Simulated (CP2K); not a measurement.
# MNDO run of CH6Si2 (SMILES C1[SiH2][SiH2]1)

Aim: the vertical singlet–triplet gap of CH6Si2 at MNDO, from 2 runs. 

The calculation is run with CP2K 2026.2.

2 further runs of the same task are left out: 2 set aside as unsound or not needed.

## 1. Starting point

CH6Si2 has 9 atoms, charge 0, and is taken as a singlet. As SMILES, `C1[SiH2][SiH2]1`. Geometry: relaxed at GFN2-xTB.

Bond lengths: C1–Si2 1.923 Å, C1–Si3 1.922 Å, Si2–Si3 2.285 Å, C1–H4 1.083 Å, C1–H5 1.083 Å, Si2–H6 1.460 Å, Si2–H7 1.461 Å, Si3–H8 1.461 Å, Si3–H9 1.461 Å. Some angles: C1–Si2–Si3 53.5°, Si2–C1–Si3 72.9°, C1–Si3–Si2 53.5°, C1–Si2–H6 115.9°, C1–Si2–H7 115.9°, Si3–Si2–H6 124.0°, Si3–Si2–H7 123.7°, Si2–C1–H4 117.5°, Si2–C1–H5 117.8°, Si3–C1–H4 117.5°.

## 2. Energy and gradient at MNDO

molecule.inp reads:

```
&FORCE_EVAL
 METHOD Quickstep
 &DFT
  &QS
   METHOD MNDO
   EPS_DEFAULT 1.0E-10
   &SE
    &COULOMB
     CUTOFF [angstrom] 50
     RC_RANGE [angstrom] 0
    &END COULOMB
    &EXCHANGE
     CUTOFF [angstrom] 50
     RC_RANGE [angstrom] 0
    &END EXCHANGE
   &END SE
  &END QS
  &POISSON
   PERIODIC NONE
   POISSON_SOLVER ANALYTIC
  &END POISSON
  &SCF
   SCF_GUESS ATOMIC
   EPS_SCF 1.0E-07
   MAX_SCF 50
   &OT
    MINIMIZER DIIS
    PRECONDITIONER FULL_ALL
   &END OT
   &OUTER_SCF
    EPS_SCF 1.0E-07
    MAX_SCF 8
   &END OUTER_SCF
  &END SCF
  &PRINT
   &MOMENTS
    PERIODIC F
    REFERENCE COM
    MAX_MOMENT 1
   &END MOMENTS
   &MO_CUBES
    NLUMO 5
    NHOMO -1
    WRITE_CUBE F
   &END MO_CUBES
   &HIRSHFELD OFF
   &END HIRSHFELD
  &END PRINT
 &END DFT
 &SUBSYS
  &CELL
   ABC 19.7 20.6 19.7
   PERIODIC NONE
  &END CELL
  &COORD
   UNIT bohr
   C     -1.3714876     0.0515517    -1.2355974
   Si     1.7197075     1.6754501    -0.2322662
   Si    -0.1240416    -1.7334080     1.6713494
   H     -3.1090152     1.1117826    -1.0213025
   H     -1.3939376    -0.9365105    -3.0273601
   H      1.4804492     4.2695338     0.6791298
   H      3.8164153     1.4853436    -2.0177551
   H      0.6638041    -4.3440457     1.2386399
   H     -1.6818940    -1.5796788     3.9451623
  &END COORD
  &TOPOLOGY
   &CENTER_COORDINATES
   &END CENTER_COORDINATES
  &END TOPOLOGY
 &END SUBSYS
 &PRINT
  &FORCES ON
  &END FORCES
 &END PRINT
&END FORCE_EVAL
&GLOBAL
 PROJECT_NAME molecule
 RUN_TYPE ENERGY_FORCE
 PRINT_LEVEL MEDIUM
&END GLOBAL
```

The run is started by

```bash
$ OMP_NUM_THREADS=1 cp2k.psmp -i molecule.inp -o molecule.out
```

Standard output:

```text
CP2K| version string:                                       CP2K version 2026.2
[...]
 GLOBAL| Method name                                                        CP2K
[...]
 GLOBAL| Run type                                                   ENERGY_FORCE
[...]
                             - Atoms:                                          9
[...]
                             - Spherical basis functions:                     18
[...]
 Number of electrons:                                                         18
[...]
     1 OT DIIS     0.15E+00    0.0     0.42665176       -10.9775797989 -1.10E+01
[...]
     8 OT DIIS     0.15E+00    0.0     0.00000005       -14.1784471338 -7.21E-13
  *** SCF run converged in     8 steps ***
  Core-core repulsion energy [eV]:                            777.77179404837000
  Core Hamiltonian energy [eV]:                              -546.15359250368124
  Two-electron integral energy [eV]:                        -1234.86673798629295
  Electronic energy [eV]:                                   -1163.58696149682783
  Total energy [eV]:                                         -385.81516744845777
  Atomic reference energy [eV]:                               387.98420523899154
  Heat of formation [kcal/mol]:                                50.01920368081284
[...]
 SE_DIPOLE| Moment [Debye]         -0.82206334       0.02258973      -0.74843296
 SE_DIPOLE| Derivative [a.u.]       0.00000000       0.00000000       0.00000000
 *** WARNING in qs_scf_post_se.F:140 :: Printing of MO cube files not ***
 *** implemented for Semi-Empirical method.                           ***
 ENERGY| Total FORCE_EVAL ( QS ) energy [hartree]            -14.178447133827177
 FORCES| Atomic forces [hartree/bohr]
 FORCES|   Atom     x               y               z               |f|
 FORCES|      1  5.53691769E-02 -1.84434265E-03  5.01286306E-02   7.47129638E-02
 FORCES|      2 -2.59601435E-02 -1.13861249E-02 -1.11388590E-02   3.04572991E-02
 FORCES|      3 -1.30560348E-02  1.23459417E-02 -2.43260367E-02   3.02429889E-02
 FORCES|      4 -4.64428544E-03  3.45743596E-03  1.73047776E-03   6.04299627E-03
 FORCES|      5  1.26186603E-03 -3.42047157E-03 -4.87894521E-03   6.09065169E-03
 FORCES|      6  1.78040199E-03 -2.88926703E-02 -9.56938968E-03   3.04881854E-02
 FORCES|      7 -2.34569492E-02  1.19437122E-03  1.95367501E-02   3.05506071E-02
 FORCES|      8 -8.34794374E-03  2.92112263E-02  3.89675464E-03   3.06295381E-02
 FORCES|      9  1.70539117E-02 -6.65365791E-04 -2.53793825E-02   3.05841736E-02
 FORCES| Sum     2.35922393E-16 -1.80411242E-16 -2.91433544E-16
 FORCES| Total atomic force                                       4.16102273E-16
[...]
```

Run time: 1.4 s. Hardware: 1 thread of Intel Xeon Platinum 8375C at 2.90GHz (Ice Lake), shared host; peak memory 0.19 GiB.

## 3. The triplet

gas.inp reads:

```
&GLOBAL
   PROJECT_NAME gas
   RUN_TYPE ENERGY_FORCE
   PRINT_LEVEL MEDIUM
&END GLOBAL

&FORCE_EVAL
   METHOD Quickstep
   &DFT
      MULTIPLICITY 3
      LSD T
      &QS
         METHOD MNDO
         EPS_DEFAULT 1.0E-10
         &SE
            &COULOMB
               CUTOFF [angstrom] 50
               RC_RANGE [angstrom] 0
            &END COULOMB
            &EXCHANGE
               CUTOFF [angstrom] 50
               RC_RANGE [angstrom] 0
            &END EXCHANGE
         &END SE
      &END QS
      &POISSON
         PERIODIC NONE
         POISSON_SOLVER ANALYTIC
      &END POISSON
      &SCF
         SCF_GUESS ATOMIC
         EPS_SCF 1.0E-07
         MAX_SCF 50
         &OT
            MINIMIZER DIIS
            PRECONDITIONER FULL_ALL
         &END OT
         &OUTER_SCF
            EPS_SCF 1.0E-07
            MAX_SCF 5
         &END OUTER_SCF
      &END SCF
      &PRINT
         &MOMENTS
            PERIODIC F
            REFERENCE COM
            MAX_MOMENT 1
         &END MOMENTS
         &MO_CUBES
            NLUMO 3
            NHOMO -1
            WRITE_CUBE F
         &END MO_CUBES
         &HIRSHFELD OFF
         &END HIRSHFELD
      &END PRINT
   &END DFT
   &SUBSYS
      &CELL
         ABC 19.7 20.6 19.7
         PERIODIC NONE
      &END CELL
      &COORD
         UNIT bohr
         C     -1.3714876     0.0515517    -1.2355974
         Si     1.7197075     1.6754501    -0.2322662
         Si    -0.1240416    -1.7334080     1.6713494
         H     -3.1090152     1.1117826    -1.0213025
         H     -1.3939376    -0.9365105    -3.0273601
         H      1.4804492     4.2695338     0.6791298
         H      3.8164153     1.4853436    -2.0177551
         H      0.6638041    -4.3440457     1.2386399
         H     -1.6818940    -1.5796788     3.9451623
      &END COORD
      &TOPOLOGY
         &CENTER_COORDINATES
         &END CENTER_COORDINATES
      &END TOPOLOGY
   &END SUBSYS
   &PRINT
      &FORCES ON
      &END FORCES
   &END PRINT
&END FORCE_EVAL
```

The run is started by

```bash
$ OMP_NUM_THREADS=1 cp2k.psmp -i gas.inp -o gas.out
```

Standard output:

```text
CP2K| version string:                                       CP2K version 2026.2
[...]
 GLOBAL| Method name                                                        CP2K
[...]
 GLOBAL| Run type                                                   ENERGY_FORCE
[...]
                             - Atoms:                                          9
[...]
                             - Spherical basis functions:                     18
[...]
 Number of electrons:                                                         10
[...]
     1 OT DIIS     0.15E+00    0.0     0.21014843       -10.9496213316 -1.09E+01
[...]
     9 OT DIIS     0.15E+00    0.0     0.00000006       -14.1357792520 -6.86E-12
  *** SCF run converged in     9 steps ***
  Core-core repulsion energy [eV]:                            777.77179404837000
  Core Hamiltonian energy [eV]:                              -545.12568806959928
  Two-electron integral energy [eV]:                        -1234.60044263403915
  Electronic energy [eV]:                                   -1162.42590938661874
  Total energy [eV]:                                         -384.65411533824880
  Atomic reference energy [eV]:                               387.98420523899154
  Heat of formation [kcal/mol]:                                76.79370352495306
[...]
 SE_DIPOLE| Moment [Debye]         -0.31648443       0.00577352      -0.28679081
 SE_DIPOLE| Derivative [a.u.]       0.00000000       0.00000000       0.00000000
 *** WARNING in qs_scf_post_se.F:140 :: Printing of MO cube files not ***
 *** implemented for Semi-Empirical method.                           ***
 ENERGY| Total FORCE_EVAL ( QS ) energy [hartree]            -14.135779252019869
 FORCES| Atomic forces [hartree/bohr]
 FORCES|   Atom     x               y               z               |f|
 FORCES|      1  6.78712803E-02 -2.25757396E-03  6.15273836E-02   9.16363806E-02
 FORCES|      2 -9.46597034E-03  3.94015383E-02 -4.90431588E-02   6.36185291E-02
 FORCES|      3 -5.10880544E-02 -3.76694648E-02 -5.93558931E-03   6.37511498E-02
 FORCES|      4 -3.14123327E-03  3.57224263E-03  3.38482680E-03   5.83826313E-03
 FORCES|      5  3.09662875E-03 -3.67413646E-03 -3.56202846E-03   5.98134057E-03
 FORCES|      6  2.01969712E-03 -2.96815187E-02 -7.01784194E-03   3.05666785E-02
 FORCES|      7 -2.22633126E-02 -7.50872218E-04  2.10256119E-02   3.06316054E-02
 FORCES|      8 -5.71995042E-03  2.99199781E-02  3.90050058E-03   3.07105328E-02
 FORCES|      9  1.86909148E-02  1.13980709E-03 -2.42797043E-02   3.06619226E-02
 FORCES| Sum     5.55111512E-17  1.11022302E-16 -1.31838984E-16
 FORCES| Total atomic force                                       1.81077214E-16
[...]
```

Wall time 1.8 s (1 thread of Intel Xeon Platinum 8375C at 2.90GHz (Ice Lake), shared host); peak memory 0.19 GiB.

## 4. Outcome

At MNDO:

```
                                          quantity          value
                             singlet: total energy   -14.17845 Eh
                            singlet: dipole moment         1.11 D
singlet: heat of formation at this unrelaxed shape  50.0 kcal/mol
                 singlet: largest force on an atom     3.842 eV/Å
                             triplet: total energy   -14.13578 Eh
                            triplet: dipole moment         0.43 D
triplet: heat of formation at this unrelaxed shape  76.8 kcal/mol
                 triplet: largest force on an atom     4.712 eV/Å
  vertical energy of the triplet above the singlet       1.161 eV
```

At this shape the triplet lies 1.16 eV (27 kcal/mol) above the singlet. The largest force (singlet) is 3.84 eV/Å: the shape isn't a stationary point for this species at this level.
